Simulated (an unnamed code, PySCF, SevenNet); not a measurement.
Rock-salt MgSe: bulk modulus B0 by level of theory

No measured value is used here.

| level (code) | value (GPa) | cell (Å³/atom) |
|---|---|---|
| SevenNet-l3i5 | 64.9 | 20.89 |
| LDA (unnamed code) | 69.1 | 19.59 |
| PBE (unnamed code) | 60.6 | 20.89 |
| RPBE (unnamed code) | … | 21.52 |
| r²SCAN+rVV10 (unnamed code) | 68.0 | 20.28 |
| PBE0 (unnamed code) | 66.4 | 20.42 |
| Hartree–Fock (unnamed code) | … | 21.63 |
| MP2 (PySCF) | 73.3 ± 2 | 19.97 |

Q: Fill in the missing entries.

A: 
- RPBE (unnamed code), value (GPa): 56.7
- Hartree–Fock (unnamed code), value (GPa): 63.1

A ± on a computed value is a rough bar: the spread of its extrapolation, a floor set from checks against published values, or a statistical error. Each level is taken at its own relaxed cell. Cutoffs and k meshes differ between the levels. The unnamed code's density-functional and Hartree–Fock values are scalar-relativistic unless marked +SOC, with PAW data made under PBE.

Machine-learned potentials (SevenNet-l3i5) are trained on DFT data: a solid inside that data is no test of them.
